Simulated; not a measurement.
# AlH4+ (triplet): inputs that go wrong at distance Al1–H5 = 3.098 Å

2 inputs are run for AlH4+ (triplet) as typed; the log has to tell whether the result can be used and what must change.

Computed with an electronic-structure code, Gaussian basis. Level: the settings change from run to run.

21 further runs of the same task are left out: 12 for a known fault of the program, 8 that didn't finish, 1 set aside as unsound or not needed.

## 1. The geometry

The geometry derives from a PBE0/def2-TZVP stationary point (not a proven minimum). One bond is set to the value named and the two fragments are kept rigid.

5 atoms, charge 1, spin multiplicity 3.

Atoms are counted from 1 here; the program's logs count them from 0.

Bond lengths: Al1–H2 1.663 Å, Al1–H3 1.663 Å, Al1–H4 1.663 Å. Angles: H2–Al1–H3 135.7°, H2–Al1–H4 64.5°, H3–Al1–H4 135.7°.

## 2. Try 1

The input, in.yaml:

```yaml
crystal:
  periodic: [false, false, false]
  atoms:
    - {symbol: Al, position_ang: [-0.017761, 0.039424, 0.017439]}
    - {symbol: H, position_ang: [0.603419, 1.449853, 0.643355]}
    - {symbol: H, position_ang: [-0.642715, -1.367992, 0.646373]}
    - {symbol: H, position_ang: [-0.647656, 1.442945, -0.615260]}
    - {symbol: H, position_ang: [1.162405, -2.580153, -1.141280]}
basis:
  gaussian: {orbitals: "6-31G*", fitting: {mean_field: def2-universal-jkfit}}
total_charge: 1
magnetization: {spin_polarized: false, initial_magnetization: 3}
correlation: {method: ccsdt_q_b, electrons: valence}
```

The run is started by

```sh
dft run in.yaml --threads 1 --pin off --events-out ev --progress --plain --max-ram 2393MiB
```

The program printed:

```text
Error: a molecule whose nuclei and cores have a total charge of 17 cannot have a net charge of 1 together with 3 unpaired electrons
```

Run time: 0.03 s. Hardware: 1 thread of Arm Neoverse V1, shared host.

Diagnosis: The run was refused. The number of unpaired electrons doesn't fit the electron count. Fix: make charge and initial_magnetization agree.

## 3. Try 2

The input, in.yaml:

```yaml
crystal:
  periodic: [false, false, false]
  atoms:
    - {symbol: Al, position_ang: [-0.017761, 0.039424, 0.017439]}
    - {symbol: H, position_ang: [0.603419, 1.449853, 0.643355]}
    - {symbol: H, position_ang: [-0.642715, -1.367992, 0.646373]}
    - {symbol: H, position_ang: [-0.647656, 1.442945, -0.615260]}
    - {symbol: H, position_ang: [1.162405, -2.580153, -1.141280]}
basis:
  gaussian: {orbitals: STO-3G}
total_charge: 1
magnetization: {spin_polarized: false, initial_magnetization: 2}
correlation: {method: fic_mrcisd_q, electrons: all}
scf: {lower_state_search: full}
```

The command is unchanged.

The program printed:

```text
Error: this correlation method needs an active space: name one as the reference
```

It took 0.03 s on 1 thread of Arm Neoverse V1, shared host.

**Diagnosis.** The run was refused. This method needs an active space and has none. To mend it, add an active_space block.

## 4. Summary

| try | level | ended | cause | time |
| --- | --- | --- | --- | --- |
| 1 | CCSDT(Q)/B on ROHF/6-31G* | refused | the number of unpaired electrons doesn't fit the electron count | 0.03 s |
| 2 | 'fic_mrcisd_q'/STO-3G | refused | this method needs an active space and has none | 0.03 s |

2 refused.
